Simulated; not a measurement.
Compare A (`C/N=C/Cl`) with its isomer B (`N=CCCl`).

Isolated molecules relaxed with PBE0-D4/def2-TZVP; ΔE leaves out vibrations. CBS: MP2 limit from def2 TZ/QZ plus the TZ coupled-cluster correction, frozen cores. Functionals use def2-TZVPP. B3LYP here is the variant with VWN-RPA as its local correlation; programs differ in this. One conformer a species, not always the lowest.

**Question.** Which is lower in electronic energy at CCSD(T)/CBS, and by how much? (An estimate is asked.)

**Answer.** The program gave: B, by 3.8 kcal/mol.

**Question.** Give E(B) − E(A) in kcal/mol with B3LYP, CCSD/def2-TZVPP, PBE-D4, B3LYP-D4, PBE0-D4, r2SCAN-D4, B2PLYP. (Estimate.)

**Answer.** The program gave: B3LYP -1.3, CCSD/def2-TZVPP -3.6, PBE-D4 -1.1, B3LYP-D4 -1.7, PBE0-D4 -2.2, r2SCAN-D4 -1.5, B2PLYP -2.0. None reverses the order clearly.

**Question.** Does the order hold for the free energy at 298.15 K (harmonic terms from PBE0-D4)? (Estimate.)

**Answer.** Computed: Yes: G(B) − G(A) = -3.1 kcal/mol, for one conformer each.

Largest T1 diagnostic: 0.011.

From r2SCAN to r2SCAN0 (25 % exact exchange), in def2-TZVPP and without D4, E(B) − E(A) moves by −0.9 kcal/mol. At CCSD(T), def2-SVP lies +2.1 kcal/mol from the extrapolated value and def2-TZVPP +0.4 kcal/mol.

Wall-clock times of runs on species here (8 atoms): CCSD(T)/def2-SVP single point (2 runs), 2.1 s each; PBE0-D4/def2-TZVPP single point (2 runs), 2 to 2.6 s each; PBE0-D4/def2-TZVP relaxation (2 runs), 18 to 20 s each; PBE0-D4/def2-TZVP vibrational analysis (2 runs), 77 to 96 s each. They ran on 2 threads of AMD EPYC 7B13 or Arm Neoverse V1. The hosts were shared, and the program was a development build.
